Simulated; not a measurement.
A set of related cells and their volume per atom.

Cell A: Al2O (Pn-3m), 6 atoms in the cell; this is a cell whose start was taken from, or built on, an entry of a structure database, and that this text hasn't matched to a measured one; metallic (partly filled levels) with PBE, k-point mesh 10×10×10 on the run's own vectors.
```yaml
crystal:
  lattice:
    - [4.35547, 0.00000, 0.00000]
    - [0.00000, 4.35547, 0.00000]
    - [0.00000, 0.00000, 4.35547]
  atoms:
    - { symbol: Al, position: [0.25000, 0.25000, 0.75000] }
    - { symbol: Al, position: [0.25000, 0.75000, 0.25000] }
    - { symbol: Al, position: [0.75000, 0.75000, 0.75000] }
    - { symbol: Al, position: [0.75000, 0.25000, 0.25000] }
    - { symbol: O, position: [0.50000, 0.50000, 0.50000] }
    - { symbol: O, position: [0.00000, 0.00000, 0.00000] }
```

Cell B: Al2O (anti-fluorite, Fm-3m), 3 atoms in the cell; this is a structure built by hand that this text hasn't matched to a measured one; metallic (partly filled levels) with PBE, k-point mesh 10×10×10 on the run's own vectors.
```
Al2O
1.0
    0.00000     2.84880     2.84880
    2.84880     0.00000     2.84880
    2.84880     2.84880     0.00000
Al O
2 1
Cartesian
  1.42440   1.42440   1.42440
  4.27320   4.27320   4.27320
  0.00000   0.00000   0.00000
```

Computed with an electronic-structure code (plane waves, PAW), its PAW set soft_1. Each column's cells are at rest at that level. The structures are the rest points that the relaxations reached, not proven lowest. The meshes named are those of the closing points.

Values (Å³):

| cell | PBE | r2SCAN (own geometry) |
|---|---|---|
| A | 13.77 | 13.36 |
| B | 15.41 | 14.81 |

With PBE the value of B exceeds that of A by 1.64 Å³. With r2SCAN (own geometry) the value of B exceeds that of A by 1.45 Å³.

The program is an electronic-structure code.
